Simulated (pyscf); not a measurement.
`[CH3][CH2][O][SiH2]` [doublet] + `[H][H]` → `[CH3][CH2][O][SiH3]` + `[H]` [doublet], a hydrogen abstraction (doublet surface; H–H broken, H–Si formed). Structures and frequencies: ωB97X-D3(BJ)/def2-SVP in PySCF. Energies in kcal/mol from the separated reactants.

Small-basis levels: PySCF, no dispersion term, spherical d functions. AM1 to PM7: differences of heats of formation from MOPAC, which are fitted to 298 K values and so differ in kind from electronic energies by zero-point and thermal terms. GFN2-xTB: tblite, with the spin-polarisation term added for open shells, which plain GFN2-xTB lacks and which shifts energies strongly where a free H atom is formed. Open shells are spin-unrestricted. 

```
level                   barrier  reaction energy
----------------------  -------  ---------------
HF/6-31G*                  17.0             +3.3
B3LYP/STO-3G               20.2            +23.5
B3LYP/3-21G                18.8            +19.9
B3LYP/LANL2DZ              19.5            +19.7
B3LYP/6-31G*               16.2            +15.2
GFN2-xTB                   -6.1            -13.2
PM6                        21.4            +35.2
ωB97M-D3(BJ)/def2-TZVP     15.2            +10.9
```

Against the last row the barrier runs from -21.3 (GFN2-xTB) to +6.2 kcal/mol (PM6). At B3LYP/STO-3G, B3LYP/3-21G, B3LYP/LANL2DZ, GFN2-xTB, PM6 this geometry lies under one side, so the entry may be no barrier of that level: it is a single point on another level's saddle. ωB97M-D3(BJ)/def2-TZVP has limits of its own. H₃C–CH₂–O–SiH₂• lies 30.5 kcal/mol over its isomer H₃C–Si•(CH₃)–OH (electronic energy, ωB97M-D3(BJ)/def2-TZVP). H₃C–CH₂–O–SiH₃ lies 18.1 kcal/mol over its isomer H₃C–CH₂–SiH₂–OH (electronic energy, ωB97M-D3(BJ)/def2-TZVP). One saddle was located; it need not be the lowest between these sides. The angle at the transferred H is 176°.
